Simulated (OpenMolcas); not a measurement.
**A workflow on OH− (hydroxide)**

Aim: a single-point energy (HF/3-21G), then a single-point energy (CASSCF(2,2)/3-21G), then the energy (CASPT2(2,2)/3-21G), then a single-point energy (SC-NEVPT2(2,2)/3-21G), then a single-point energy (MRCI(2,2)/3-21G) of OH− (hydroxide). 

The results are computed with OpenMolcas 26.06.

1 further run of the same task is left out (set aside as unsound or not needed).

### Step 1. Starting point

The species is OH− (2 atoms), meant as a singlet with charge -1. As SMILES, `[OH-]`. The coordinates come from a PBE0-D4/def2-TZVPD relaxation.

Bond lengths: O1–H2 0.964 Å.

### Step 2. The energy at HF/3-21G (run 1)

step1.inp reads:

```
&GATEWAY
 BASLIB
 $CurrDir
 COORD
 2
 bohr
 O      0.77818922    -0.24906590     0.40156680
 H     -0.77818922     0.24906590    -0.40156680
 BASIS
 3-21G
 GROUP
 NoSym

&SEWARD

&SCF
 CHARGE
 -1
 PRORBITALS
 1 1
```

The basis set 3-21G is read from a file made from the Basis Set Exchange's data (not shown).

Started as:

```bash
$ export MOLCAS_MEM=1860
$ pymolcas step1.inp > step1.log
```

The program printed:

```text
--- Start Module: gateway ---
[...]
--- Stop Module: gateway /rc=_RC_ALL_IS_WELL_ ---
--- Start Module: seward ---
[...]
      Basis functions           11
--- Stop Module: seward /rc=_RC_ALL_IS_WELL_ ---
--- Start Module: scf ---
[...]
       Convergence after  12 Iterations
[...]
::    Total SCF energy                                -74.8658813080
[...]
      Total spin, S                                     0.0000000000
[...]
      Total electronic charge=   10.000000
      Total            charge=   -1.000000
[...]
      Dipole Moment (debye):
      Origin of the operator (angstrom)=    0.3630   -0.1162    0.1873
                   X= -8.5166E-01               Y=  2.7258E-01               Z= -4.3948E-01           Total=  9.9638E-01
      Center of Charge (angstrom)
[...]
--- Stop Module: scf /rc=_RC_ALL_IS_WELL_ ---
[...]
```

Wall time 1.3 s (1 thread of Arm Neoverse V2, shared host); peak memory 0.37 GiB.

### Step 3. The energy at CASSCF(2,2)/3-21G (run 2)

step2.input reads:

```
&gateway
  baslib
  $CurrDir
  coord
  2
  bohr
  O      0.77818922    -0.24906590     0.40156680
  H     -0.77818922     0.24906590    -0.40156680
  basis
  3-21G
  group
  NoSym

&seward

&rasscf
  fileorb
  $CurrDir/step1.ScfOrb
  spin
  1
  nactel
  2 0 0
  inactive
  4
  ras2
  2
  orblisting
  Nothing
```

The basis set 3-21G is read from a file made from the Basis Set Exchange's data (not shown).

Started as:

```bash
$ export MOLCAS_MEM=1860
$ pymolcas step2.input > step2.log
```

The program printed:

```text
--- Start Module: gateway ---
[...]
--- Stop Module: gateway /rc=_RC_ALL_IS_WELL_ ---
--- Start Module: seward ---
[...]
      Basis functions           11
--- Stop Module: seward /rc=_RC_ALL_IS_WELL_ ---
--- Start Module: rasscf ---
[...]
      Number of active orbitals                  2
[...]
      Spin quantum number                      0.0
[...]
      Active orbitals                            2
[...]
      Number of CSFs                             3
[...]
      Number of root(s) required                 1
[...]
      Convergence after 11 iterations
[...]
      printout of CI-coefficients larger than  0.05 for root  1
      energy=     -74.866752
      conf/sym  11     Coeff  Weight
             1  20   0.99960 0.99919
      Natural orbitals and occupation numbers for root  1
      sym 1:   1.998381   0.001619
      ************************************************************************************************************************
      *                                                    Final results                                                     *
[...]
::    RASSCF root number  1 Total energy:    -74.86675239
[...]
      Total electronic charge=   10.000000
      Total            charge=   -1.000000
[...]
      Dipole Moment (debye):
      Origin of the operator (angstrom)=    0.3630   -0.1162    0.1873
                   X= -8.4414E-01               Y=  2.7017E-01               Z= -4.3560E-01           Total=  9.8758E-01
      Center of Charge (angstrom)
[...]
--- Stop Module: rasscf /rc=_RC_ALL_IS_WELL_ ---
[...]
```

Wall time 1.4 s (1 thread of Arm Neoverse V2, shared host); peak memory 0.37 GiB.

### Step 4. The energy at CASPT2(2,2)/3-21G (run 3)

step3.inp reads:

```
&GATEWAY
BasLib = $CurrDir
Coord
2
bohr
O      0.77818922    -0.24906590     0.40156680
H     -0.77818922     0.24906590    -0.40156680
Basis = 3-21G
Group = NoSym
&SEWARD
&RASSCF
FileOrb = $CurrDir/step2.RasOrb
Spin = 1
Nactel = 2 0 0
Inactive = 4
Ras2 = 2
OrbListing = Nothing
&CASPT2
Imaginary = 0.1
Frozen = 1
```

The basis set 3-21G is read from a file made from the Basis Set Exchange's data (not shown).

Started as:

```bash
$ export MOLCAS_MEM=1860
$ pymolcas step3.inp > step3.log
```

The program printed:

```text
--- Start Module: gateway ---
[...]
--- Stop Module: gateway /rc=_RC_ALL_IS_WELL_ ---
[...]
      Basis functions           11
[...]
--- Start Module: rasscf ---
[...]
      Number of active orbitals                  2
[...]
      Spin quantum number                      0.0
[...]
      Active orbitals                            2
[...]
      Number of CSFs                             3
[...]
      Number of root(s) required                 1
[...]
      Convergence after  4 iterations
[...]
      printout of CI-coefficients larger than  0.05 for root  1
      energy=     -74.866752
      conf/sym  11     Coeff  Weight
             1  20   0.99960 0.99919
      Natural orbitals and occupation numbers for root  1
      sym 1:   1.998381   0.001619
      ************************************************************************************************************************
      *                                                    Final results                                                     *
[...]
::    RASSCF root number  1 Total energy:    -74.86675239
[...]
      Total electronic charge=   10.000000
      Total            charge=   -1.000000
[...]
      Dipole Moment (debye):
      Origin of the operator (angstrom)=    0.3630   -0.1162    0.1873
                   X= -8.4414E-01               Y=  2.7017E-01               Z= -4.3560E-01           Total=  9.8758E-01
      Center of Charge (angstrom)
[...]
--- Stop Module: rasscf /rc=_RC_ALL_IS_WELL_ ---
--- Start Module: caspt2 ---
[...]
 ###    WARNING: User changed nr of frozen orbitals.                         ###
 ###############################################################################
[...]
      E2 (Variational):          -0.1065665733
      Total energy:             -74.9733189655
[...]
      Reference weight:           0.97532
[...]
::    CASPT2 Root  1     Total energy:    -74.97331897
[...]
--- Stop Module: caspt2 /rc=_RC_ALL_IS_WELL_ ---
[...]
```

Run time: 1.4 s. Hardware: 1 thread of Arm Neoverse V2, shared host; peak memory 0.37 GiB.

### Step 5. The energy at SC-NEVPT2(2,2)/3-21G (run 4)

step4.input reads:

```
* HO NEVPT2
>>> EXPORT MOLCAS_PRINT=2

&GATEWAY
 BasLib=$CurrDir
 Coord
 2
 bohr
 O      0.77818922    -0.24906590     0.40156680
 H     -0.77818922     0.24906590    -0.40156680
 Basis=3-21G
 Group=NoSym

&SEWARD

&RASSCF
 FileOrb=$CurrDir/step2.RasOrb
 Spin=1
 Nactel=2 0 0
 Inactive=4
 Ras2=2
 OrbListing=Nothing

&CASPT2
 SC-NEVPT2
 Frozen=1
```

The basis set 3-21G is read from a file made from the Basis Set Exchange's data (not shown).

Started as:

```bash
$ export MOLCAS_MEM=1860
$ pymolcas step4.input > step4.log
```

The program printed:

```text
--- Start Module: gateway ---
[...]
--- Stop Module: gateway /rc=_RC_ALL_IS_WELL_ ---
[...]
      Basis functions           11
[...]
--- Start Module: rasscf ---
[...]
      Number of active orbitals                  2
[...]
      Spin quantum number                      0.0
[...]
      Active orbitals                            2
[...]
      Number of CSFs                             3
[...]
      Number of root(s) required                 1
[...]
      Convergence after  4 iterations
[...]
      printout of CI-coefficients larger than  0.05 for root  1
      energy=     -74.866752
      conf/sym  11     Coeff  Weight
             1  20   0.99960 0.99919
      Natural orbitals and occupation numbers for root  1
      sym 1:   1.998381   0.001619
      ************************************************************************************************************************
      *                                                    Final results                                                     *
[...]
::    RASSCF root number  1 Total energy:    -74.86675239
[...]
      Total electronic charge=   10.000000
      Total            charge=   -1.000000
[...]
      Dipole Moment (debye):
      Origin of the operator (angstrom)=    0.3630   -0.1162    0.1873
                   X= -8.4414E-01               Y=  2.7017E-01               Z= -4.3560E-01           Total=  9.8758E-01
      Center of Charge (angstrom)
[...]
--- Stop Module: rasscf /rc=_RC_ALL_IS_WELL_ ---
--- Start Module: caspt2 ---
[...]
 ###    WARNING: User changed nr of frozen orbitals.                         ###
 ###############################################################################
[...]
      E2 (Variational):          -0.1087858923
[...]
      E2 (Variational):          -0.1087853659
      Total energy:             -74.9755377581
[...]
      Reference weight:           0.97527
[...]
::    SC-NEVPT2 Root  1     Total energy:    -74.97553776
[...]
--- Stop Module: caspt2 /rc=_RC_ALL_IS_WELL_ ---
[...]
```

It took 1.3 s on 1 thread of Arm Neoverse V2, shared host; peak memory 0.37 GiB.

### Step 6. The energy at MRCI(2,2)/3-21G (run 5)

step5.input reads:

```
* HO MRCI

&GATEWAY
 BasLib=$CurrDir
 Coord
 2
 bohr
 O      0.77818922    -0.24906590     0.40156680
 H     -0.77818922     0.24906590    -0.40156680
 Basis=3-21G
 Group=NoSym

&SEWARD

&RASSCF
 FileOrb=$CurrDir/step2.RasOrb
 Spin=1
 Nactel=2 0 0
 Inactive=4
 Ras2=2
 OrbListing=Nothing

&MOTRA
 LumOrb
 Frozen=1

&GUGA
 Electrons=8
 Spin=1
 Inactive=3
 Active=2
 CIAll=1

&MRCI
 SDCI
```

The basis set 3-21G is read from a file made from the Basis Set Exchange's data (not shown).

Started as:

```bash
$ export MOLCAS_MEM=1860
$ pymolcas step5.input > step5.log
```

The program printed:

```text
--- Start Module: gateway ---
[...]
--- Stop Module: gateway /rc=_RC_ALL_IS_WELL_ ---
[...]
      Basis functions           11
[...]
      Number of active orbitals                  2
[...]
      Spin quantum number                      0.0
[...]
      Active orbitals                            2
[...]
      Number of CSFs                             3
[...]
      Number of root(s) required                 1
[...]
      Convergence after  4 iterations
[...]
      printout of CI-coefficients larger than  0.05 for root  1
      energy=     -74.866752
      conf/sym  11     Coeff  Weight
             1  20   0.99960 0.99919
      Natural orbitals and occupation numbers for root  1
      sym 1:   1.998381   0.001619
      ************************************************************************************************************************
      *                                                    Final results                                                     *
[...]
::    RASSCF root number  1 Total energy:    -74.86675239
[...]
      Dipole Moment (debye):
      Origin of the operator (angstrom)=    0.3630   -0.1162    0.1873
                   X= -8.4414E-01               Y=  2.7017E-01               Z= -4.3560E-01           Total=  9.8758E-01
      Center of Charge (angstrom)
[...]
      *** WARNING: Default frozen orbitals is overwritten by user input.
      *** Default values:   1
[...]
--- Start Module: guga ---
[...]
--- Stop Module: guga /rc=_RC_ALL_IS_WELL_ ---
--- Start Module: mrci ---
[...]
       (But an ACPF correction will be computed)
       USE THE DEFAULT ACPF G-VALUE GFAC=  0.25000000000000000
[...]
                      CI ENERGY:   -74.97749933
[...]
                ACPF CORRECTION:    -0.00252627
[...]
      Total electronic charge=   10.000000
      Total            charge=   -1.000000
[...]
     ACPF CORRECTION:     -0.00252627
[...]
  CI State   1     Total energy:    -74.97749933     QDav:     -0.00339417     QACPF:     -0.00252627
[...]
--- Stop Module: mrci /rc=_RC_ALL_IS_WELL_ ---
[...]
```

It took 1.4 s on 1 thread of Arm Neoverse V2, shared host; peak memory 0.37 GiB.

### Step 7. Summary of results

| quantity | value |
| --- | --- |
| run 1, HF/3-21G: total energy | -74.86588 Eh |
| run 1, HF/3-21G: HOMO energy | 0.57 eV |
| run 1, HF/3-21G: LUMO energy | 18.13 eV |
| run 1, HF/3-21G: HOMO–LUMO gap (to an unbound level, set by the basis) | 17.56 eV |
| run 2, CASSCF(2,2)/3-21G: total energy | -74.86675 Eh |
| run 3, CASPT2(2,2)/3-21G: total energy | -74.97332 Eh |
| run 4, SC-NEVPT2(2,2)/3-21G: total energy | -74.97554 Eh |
| run 5, MRCI(2,2)/3-21G: total energy | -74.97750 Eh |

**Reading.** The HOMO (run 1, HF/3-21G) lies at positive energy, 0.57 eV: the electron is unbound at this level or held by a compact basis; values depend on the basis.
